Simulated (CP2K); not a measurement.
# AM1 run of C4H5N (3-butenenitrile)

What is the energy change on altering one bond length of C4H5N (3-butenenitrile) at AM1? 

The results are computed with CP2K 2026.2.

## 1. The structure to begin with

The species is C4H5N (10 atoms), meant as a singlet with charge 0. As SMILES, `C=CCC#N`. Geometry: relaxed at PBE0-D4/def2-TZVP. This is one conformer, not always the lowest.

Bond lengths: C1–C2 1.322 Å, C2–C3 1.502 Å, C3–C4 1.453 Å, C4–N5 1.149 Å, C1–H6 1.085 Å, C1–H7 1.083 Å, C2–H8 1.086 Å, C3–H9 1.096 Å, C3–H10 1.096 Å. Some angles: C1–C2–C3 125.6°, C2–C3–C4 113.9°, C3–C4–N5 179.2°, C1–C2–H8 120.3°, C3–C2–H8 114.1°, C2–C1–H6 121.8°, C2–C1–H7 120.8°, C2–C3–H9 110.1°, C2–C3–H10 110.1°, C4–C3–H9 108.3°.

## 2. A single-point energy at AM1

File calc.inp:

```
&GLOBAL
  PROJECT_NAME calc
  RUN_TYPE ENERGY
  PRINT_LEVEL MEDIUM
&END GLOBAL

&FORCE_EVAL
  METHOD QS
  &DFT
    CHARGE 0
    MULTIPLICITY 1
    &QS
      METHOD AM1
      EPS_DEFAULT 1.0E-10
      &SE
        &COULOMB
          CUTOFF [angstrom] 50
          RC_RANGE [angstrom] 0
        &END COULOMB
        &EXCHANGE
          CUTOFF [angstrom] 50
          RC_RANGE [angstrom] 0
        &END EXCHANGE
      &END SE
    &END QS
    &POISSON
      PERIODIC NONE
      POISSON_SOLVER ANALYTIC
    &END POISSON
    &SCF
      SCF_GUESS ATOMIC
      EPS_SCF 1.0E-06
      MAX_SCF 80
      ADDED_MOS 2
      &DIAGONALIZATION
        ALGORITHM STANDARD
      &END DIAGONALIZATION
      &MIXING
        METHOD DIRECT_P_MIXING
        ALPHA 0.4
      &END MIXING
    &END SCF
    &PRINT
      &MOMENTS
        PERIODIC F
        REFERENCE COM
        MAX_MOMENT 1
      &END MOMENTS
      &MO ON
        ENERGIES T
        OCCUPATION_NUMBERS T
        NDIGITS 6
        &EACH
          QS_SCF 0
        &END EACH
        ADD_LAST NUMERIC
      &END MO
      &HIRSHFELD OFF
      &END HIRSHFELD
    &END PRINT
  &END DFT
  &SUBSYS
    &CELL
      ABC [angstrom] 13.6 13.8 13.1
      PERIODIC NONE
    &END CELL
    &COORD
      C     -1.129800    -0.688300    -0.726400
      C     -0.331500    -0.736700     0.326700
      C      0.719500     0.278700     0.674500
      C      0.811600     1.377200    -0.272100
      N      0.873900     2.238900    -1.029700
      H     -1.078900     0.123300    -1.444900
      H     -1.863000    -1.465500    -0.902800
      H     -0.403000    -1.561200     1.030500
      H      0.524400     0.697000     1.668600
      H      1.702000    -0.202800     0.738800
    &END COORD
    &TOPOLOGY
      &CENTER_COORDINATES
      &END CENTER_COORDINATES
    &END TOPOLOGY
  &END SUBSYS
&END FORCE_EVAL
```

On the command line:

```
$ OMP_NUM_THREADS=1 cp2k.psmp -i calc.inp -o calc.out
```

The program printed:

```text
CP2K| version string:                                       CP2K version 2026.2
[...]
 GLOBAL| Method name                                                        CP2K
[...]
 GLOBAL| Run type                                                         ENERGY
[...]
                             - Atoms:                                         10
[...]
                             - Spherical basis functions:                     25
[...]
 Number of electrons:                                                         26
[...]
     1 P_Mix/Diag. 0.40E+00    0.0     0.89426954       -20.8312470316 -2.08E+01
[...]
    15 DIIS/Diag.  0.23E-06    0.0     0.00000036       -28.9123359287 -3.11E-11
  *** SCF run converged in    15 steps ***
  Core-core repulsion energy [eV]:                           1746.97616032220708
  Core Hamiltonian energy [eV]:                             -1219.37137943748053
  Two-electron integral energy [eV]:                        -2628.69890405878868
  Electronic energy [eV]:                                   -2533.72083146687510
  Total energy [eV]:                                         -786.74467114466790
  Atomic reference energy [eV]:                               788.49194403652928
  Heat of formation [kcal/mol]:                                40.29307329056223
[...]
 SE_DIPOLE| Moment [Debye]          0.24905379       2.15172142      -1.76907838
 SE_DIPOLE| Derivative [a.u.]       0.00000000       0.00000000       0.00000000
 ENERGY| Total FORCE_EVAL ( QS ) energy [hartree]            -28.912335928667225
[...]
```

Run time: 0.28 s. Hardware: 1 thread of Arm Neoverse V1, shared host.

## 3. The distorted shape, same level

File run.inp:

```
&GLOBAL
    PROJECT run
    RUN_TYPE ENERGY
    PRINT_LEVEL MEDIUM
&END GLOBAL

&FORCE_EVAL
    METHOD QUICKSTEP
    &DFT
        &QS
            METHOD AM1
            EPS_DEFAULT 1.0E-10
            &SE
                &COULOMB
                    CUTOFF [angstrom] 50
                    RC_RANGE [angstrom] 0
                &END COULOMB
                &EXCHANGE
                    CUTOFF [angstrom] 50
                    RC_RANGE [angstrom] 0
                &END EXCHANGE
            &END SE
        &END QS
        &POISSON
            PERIODIC NONE
            POISSON_SOLVER ANALYTIC
        &END POISSON
        &SCF
            SCF_GUESS ATOMIC
            EPS_SCF 1.0E-06
            MAX_SCF 80
            ADDED_MOS 2
            &DIAGONALIZATION
                ALGORITHM STANDARD
            &END DIAGONALIZATION
            &MIXING
                METHOD DIRECT_P_MIXING
                ALPHA 0.4
            &END MIXING
        &END SCF
        &PRINT
            &MOMENTS
                PERIODIC F
                REFERENCE COM
                MAX_MOMENT 1
            &END MOMENTS
            &MO ON
                ENERGIES T
                OCCUPATION_NUMBERS T
                NDIGITS 6
                &EACH
                    QS_SCF 0
                &END EACH
                ADD_LAST NUMERIC
            &END MO
            &HIRSHFELD OFF
            &END HIRSHFELD
        &END PRINT
    &END DFT
    &SUBSYS
        &CELL
            ABC 13.6 13.8 13.3
            PERIODIC NONE
        &END CELL
        &COORD
            C     -1.145071    -0.931794    -0.510838
            C     -0.346771    -0.980194     0.542262
            C      0.704229     0.035206     0.890062
            C      0.796329     1.133706    -0.056538
            N      0.858629     1.995406    -0.814138
            H     -1.078900     0.123300    -1.444900
            H     -1.878271    -1.708994    -0.687238
            H     -0.418271    -1.804694     1.246062
            H      0.509129     0.453506     1.884162
            H      1.686729    -0.446294     0.954362
        &END COORD
        &TOPOLOGY
            &CENTER_COORDINATES
            &END CENTER_COORDINATES
        &END TOPOLOGY
    &END SUBSYS
&END FORCE_EVAL
```

On the command line:

```
$ OMP_NUM_THREADS=1 cp2k.psmp -i run.inp -o run.out
```

The program printed:

```text
CP2K| version string:                                       CP2K version 2026.2
[...]
 GLOBAL| Method name                                                        CP2K
[...]
 GLOBAL| Run type                                                         ENERGY
[...]
                             - Atoms:                                         10
[...]
                             - Spherical basis functions:                     25
[...]
 Number of electrons:                                                         26
[...]
     1 P_Mix/Diag. 0.40E+00    0.0     0.89382686       -20.9276990578 -2.09E+01
[...]
    15 DIIS/Diag.  0.22E-06    0.0     0.00000039       -28.8719689074 -3.44E-11
  *** SCF run converged in    15 steps ***
  Core-core repulsion energy [eV]:                           1736.18947600784418
  Core Hamiltonian energy [eV]:                             -1217.34991342202989
  Two-electron integral energy [eV]:                        -2608.97158243688045
  Electronic energy [eV]:                                   -2521.83570464047034
  Total energy [eV]:                                         -785.64622863262582
  Atomic reference energy [eV]:                               788.49194403652928
  Heat of formation [kcal/mol]:                                65.62376138704582
[...]
 SE_DIPOLE| Moment [Debye]          0.31668238       2.05844607      -1.59385288
 SE_DIPOLE| Derivative [a.u.]       0.00000000       0.00000000       0.00000000
 ENERGY| Total FORCE_EVAL ( QS ) energy [hartree]            -28.871968907356127
[...]
```

Wall time 0.28 s (1 thread of Arm Neoverse V1, shared host).

## 4. What came out

Level: AM1.

| quantity | value |
| --- | --- |
| first shape: total energy | -28.91234 Eh |
| first shape: dipole moment | 2.80 D |
| first shape: HOMO energy | -10.57 eV |
| first shape: LUMO energy | 0.92 eV |
| first shape: HOMO–LUMO gap | 11.50 eV |
| first shape: heat of formation | 40.3 kcal/mol |
| distorted shape: total energy | -28.87197 Eh |
| distorted shape: dipole moment | 2.62 D |
| distorted shape: HOMO energy | -10.46 eV |
| distorted shape: LUMO energy | 1.05 eV |
| distorted shape: HOMO–LUMO gap | 11.51 eV |
| distorted shape: heat of formation | 65.6 kcal/mol |
| energy change with the C1–H6 bond stretched from 1.085 to 1.411 Å | 1.098 eV |

With the C1–H6 bond stretched from 1.085 to 1.411 Å the energy rises by 1.10 eV (106 kJ/mol). The first shape isn't relaxed at this level, so the change isn't measured from a minimum. Mulliken charges (distorted shape) run from -0.21 on C1 to +0.14 on H6.
